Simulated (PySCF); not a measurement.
Isomers of C5H7Cl, one GFN2-xTB conformer each. Single-point energies are computed at PBE0/pcSseg-1 (PySCF, gas phase, no added dispersion term), electronic only.

```json
{"SMILES": "ClC[C@@H]1C=CC1", "GFN2-xTB relative energy (kJ/mol)": "123.2"}
{"SMILES": "C=C=CCCCl", "GFN2-xTB relative energy (kJ/mol)": "170.5"}
{"SMILES": "C=C1CC[C@H]1Cl", "GFN2-xTB relative energy (kJ/mol)": "82.8"}
{"SMILES": "C[C@]1(Cl)C=CC1", "GFN2-xTB relative energy (kJ/mol)": "102.5"}
{"SMILES": "C[C@@]12C[C@@H]1[C@@H]2Cl", "GFN2-xTB relative energy (kJ/mol)": "155.1"}
{"SMILES": "ClC1=CCCC1", "GFN2-xTB relative energy (kJ/mol)": "0.0"}
{"SMILES": "C=CCC(=C)Cl", "GFN2-xTB relative energy (kJ/mol)": "128.2"}
{"SMILES": "C/C=C/C=C\\Cl", "GFN2-xTB relative energy (kJ/mol)": "102.1"}
{"SMILES": "ClC12CC(C1)C2", "GFN2-xTB relative energy (kJ/mol)": "123.7"}
{"SMILES": "CCC1=C(Cl)C1", "GFN2-xTB relative energy (kJ/mol)": "197.8"}
{"SMILES": "Cl[C@@H]1CC12CC2", "GFN2-xTB relative energy (kJ/mol)": "119.3"}
```

Conformers: `[Cl:1][CH2:2][C@@H:3]1[CH:4]=[CH:5][CH2:6]1` with Cl1–C2–C3–C4 170°; `[CH2:1]=[C:2]=[CH:3][CH2:4][CH2:5][Cl:6]` with C2–C3–C4–C5 -116°, C3–C4–C5–Cl6 64°; `[Cl:1][C:2]1=[CH:3][CH2:4][CH2:5][CH2:6]1` with C2–C3–C4–C5 11°, C3–C4–C5–C6 -18°, C4–C5–C6–C2 17°, Cl1–C2–C6–C5 170°; `[CH2:1]=[CH:2][CH2:3][C:4](=[CH2:5])[Cl:6]` with C1–C2–C3–C4 -119°, C2–C3–C4–C5 109°; `[CH3:1]/[CH:2]=[CH:3]/[CH:4]=[CH:5]\[Cl:6]` with C2–C3–C4–C5 180°; `[CH3:1][CH2:2][C:3]1=[C:4]([Cl:5])[CH2:6]1` with C1–C2–C3–C4 0°.

Task: What does PBE0/pcSseg-1 give for the same structures?

Result: 
```csv
SMILES,PBE0/pcSseg-1 E (Eh),PBE0/pcSseg-1 (kJ/mol),GFN2-xTB (kJ/mol),point group
ClC1=CCCC1,-654.49631,0.0,0.0,–
C/C=C/C=C\Cl,-654.47364,59.5,102.1,Cs
C=C1CC[C@H]1Cl,-654.46255,88.6,82.8,C1
C[C@]1(Cl)C=CC1,-654.46085,93.1,102.5,–
C=CCC(=C)Cl,-654.46073,93.4,128.2,C1
ClC[C@@H]1C=CC1,-654.45557,107.0,123.2,C1
C=C=CCCCl,-654.44604,132.0,170.5,C1
C[C@@]12C[C@@H]1[C@@H]2Cl,-654.44409,137.1,155.1,C1
Cl[C@@H]1CC12CC2,-654.44404,137.2,119.3,C1
ClC12CC(C1)C2,-654.44306,139.8,123.7,C3v
CCC1=C(Cl)C1,-654.42292,192.7,197.8,Cs
```

Both levels put the same isomer lowest; measured from each level's own lowest isomer, the values differ by up to 42.6 kJ/mol (C/C=C/C=C\Cl: 102.1 against 59.5). As drawn, the highest has a three-membered ring, which the lowest lacks. Neighbours about 10 kJ/mol apart or less (C=C1CC[C@H]1Cl and C[C@]1(Cl)C=CC1; C[C@]1(Cl)C=CC1 and C=CCC(=C)Cl; C=C=CCCCl and C[C@@]12C[C@@H]1[C@@H]2Cl; C[C@@]12C[C@@H]1[C@@H]2Cl and Cl[C@@H]1CC12CC2; others) can change places with a better method, another conformer or zero-point energy.

Task: Which frontier levels, dipoles and rotational constants go with these structures?

Result: 
```
                   SMILES  HOMO (eV, PBE0/pcSseg-1)  LUMO (eV)  dipole (D)     A, B, C (MHz)
               ClC1=CCCC1                     -6.89       0.33        1.90  7284, 1902, 1558
             C/C=C/C=C\Cl                     -6.51      -0.91        1.92  8108, 1161, 1022
           C=C1CC[C@H]1Cl                     -7.51      -0.52        2.19  4426, 2458, 1714
          C[C@]1(Cl)C=CC1                     -7.60      -0.16        2.23  4493, 2518, 2134
              C=CCC(=C)Cl                     -7.37      -0.24        1.53  4906, 1778, 1447
          ClC[C@@H]1C=CC1                     -7.56       0.00        2.04  8644, 1581, 1422
                C=C=CCCCl                     -7.45       0.23        2.01  4897, 1624, 1298
C[C@@]12C[C@@H]1[C@@H]2Cl                     -7.49       1.30        3.10  5731, 2007, 1792
         Cl[C@@H]1CC12CC2                     -7.65       0.97        2.07  5992, 1931, 1692
            ClC12CC(C1)C2                     -8.22       1.42        2.23  6302, 2185, 2185
             CCC1=C(Cl)C1                     -6.81       0.37        1.72  4566, 1790, 1318
```

Cost: 11 timed runs behind this (PBE0/pcSseg-1 NMR shielding; inputs of 13 atoms) needed 11 to 18 s of wall time each (median 14 s), on one thread of various Arm Neoverse and Intel Xeon processors (where recorded). Some hosts were shared with other jobs.
